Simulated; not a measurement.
We consider black phosphorus, described by PBEsol (plane waves, PAW).

Rigid layers of the crystal as relaxed at this level are moved apart or together:

```
run  layer repeat (Å)  energy against free layers (meV/Å²)  gap on the mesh (eV)
---  ----------------  -----------------------------------  --------------------
1                4.94                               -15.40                 0.000
2                5.09                               -17.24                 0.000
3                5.24                               -17.11                 0.000
4                5.44                               -15.12                 0.003
5                5.74                               -10.73                 0.000
6                6.24                                -4.65                 0.000
7                7.24                                -0.31                 0.000
8                9.24                                 0.43                 0.197
```

The lowest energy of these points lies at a layer repeat of 5.09 Å. The small positive value at 9.24 Å should not be read as repulsion between layers: the rigid layers are not relaxed there and still carry forces of up to 0.2 eV/Å.

Note: the cell comes from a level without a dispersion term, which matters for the spacing of layers, chains or molecules.
